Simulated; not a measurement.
Candidate structures and what became of them. B2H6. Multiplicity 1 throughout.

A. two intended bridges, planar ring
B. direct bond, ends eclipsed
C. direct bond, ends staggered
D. two monomers face to face

Task: Pick the start whose final structure lies lowest (PBE/def2-TZVP, restricted).

Result: A (final structure: network as at the start; three-dimensional, 9 bonds (2 B with 5 neighbours, 2 H with 2 neighbours); D2h).

```json
[
 {"": "A", "first stationary point": "minimum", "final structure": "network as at the start; three-dimensional, 9 bonds (2 B with 5 neighbours, 2 H with 2 neighbours)", "point group": "D2h", "ΔE (kcal/mol)": "0.0"},
 {"": "B", "first stationary point": "no bound minimum reached", "final structure": "separated BH3 + BH3 (closest contact H···H 6.1 Å), B.B; against C: another conformation or arrangement", "point group": "D3h", "ΔE (kcal/mol)": "51.4"},
 {"": "C", "first stationary point": "no bound minimum reached", "final structure": "separated BH3 + BH3 (closest contact H···H 7.7 Å), B.B", "point group": "C2h", "ΔE (kcal/mol)": "51.4"},
 {"": "D", "first stationary point": "no bound minimum reached", "final structure": "same bonds; against C: another conformation or arrangement", "point group": "D3d", "ΔE (kcal/mol)": "51.4"}
]
```

ΔE is the electronic energy of the final structure above the lowest one found. Bonds are judged by distance (1.2 times the sum of covalent radii, 1.32 for bridging hydrogen, 1.5 where pieces are held stiffly; atoms across a flat four-ring of two O, N, S or halogen bridges, and doubly bridged s-block atoms, are not joined). A few starts can't show that the lowest structure is among them.
B, C, D: Distances between the pieces and their soft modes are only loosely converged.
